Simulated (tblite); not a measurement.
Species: C₄H₉P₂ (charge +1).
Geometry (GFN2-xTB, Å), atoms numbered from 1 in this order:
```xyz
15
C4H9P2 angstrom
C      2.8809   -1.4913   -0.0047
C      1.8814   -0.8329    0.1201
P      0.4190    0.1028    0.2726
C      0.5888    1.6500   -0.6324
C     -1.0228   -0.8569   -0.2506
P     -2.5538    0.2203    0.1320
H      3.7625   -2.0620   -0.1039
H      0.2738    0.3880    1.6133
H      1.4648    2.1919   -0.2727
H     -0.3032    2.2612   -0.4837
H      0.7152    1.4381   -1.6960
H     -1.0563   -1.7680    0.3554
H     -0.9336   -1.1388   -1.3026
H     -3.4534   -0.8124   -0.1081
H     -2.6676    0.7180   -1.1664
```

Computed with GFN2-xTB (tblite): harmonic, unscaled wavenumbers at the GFN2-xTB geometry, gas phase. The method is semi-empirical: single wavenumbers can be off by several per cent or more. Modes of hydrogen on phosphorus can be 10 to 20 % off. One conformer, not necessarily the lowest.

Harmonic wavenumbers (cm⁻¹): 59.4, 90.5, 130.5, 148.4, 172.5, 193.7, 224.2, 318.0, 326.1, 626.6, 651.8, 674.1, 688.0, 696.5, 738.5, 746.0, 797.6, 822.4, 872.0, 889.0, 908.9, 930.0, 1016.1, 1102.4, 1120.5, 1310.9, 1362.1, 1378.7, 1385.8, 2194.4, 2295.8, 2365.0, 2415.4, 2933.3, 2942.0, 2980.0, 2985.1, 2992.5, 3334.7.

A = 4855, B = 1172, C = 1001 MHz; mass 119.018 u (most abundant isotopes); point group C1, symmetry number 1.

**Question.** What is the zero-point energy?

**Answer.** ½Σν̃ = 23910 cm⁻¹ = 286.02 kJ/mol.

**Question.** What is S at 400 K and 1 bar for an ideal gas of classical rigid rotors and harmonic oscillators?

**Answer.** Translation 174.57, rotation 122.59, vibration 148.51: S = 445.7 J/(mol K).

**Question.** And Cp and H(400 K) − H(0)?

**Answer.** Cp = 178.88 J/(mol K), of which vibrations give 145.62 (their classical limit is 39 R = 324.3); H(400 K) − H(0) = 44.14 kJ/mol without the zero-point energy, 30.84 from vibrations.

**Question.** Which modes carry the vibrational entropy at 400 K?

**Answer.** 59.4 cm⁻¹: 21.16; 90.5 cm⁻¹: 17.68; 130.5 cm⁻¹: 14.68; 148.4 cm⁻¹: 13.63; 172.5 cm⁻¹: 12.41; 193.7 cm⁻¹: 11.49 J/(mol K); the other 33 give 57.46 together.

**Question.** Blend soft modes into free rotors: weight 1/[1 + (100 cm⁻¹/ν̃)⁴] for the oscillator and the rest for a rotor with moment μB/(μ + B), μ = h/(8π²ν), B = 10⁻⁴⁴ kg m². What vibrational entropy results?

**Answer.** 139.62 J/(mol K) in place of 148.51, which changes −T·S at 400 K by +3.56 kJ/mol.

Hindered rotation and anharmonicity are outside this model. Other conformers, if any are populated, would add a mixing term that is left out. The structure is chiral; the term R ln 2 for an equal mix with its mirror image is left out.

Cost: the GFN2-xTB harmonic vibrations run behind this (15 atoms in its input) took 0.75 s (wall time) on one thread of Arm Neoverse N1, with a peak memory of 0.18 GiB. The host was shared, so the time is rough.
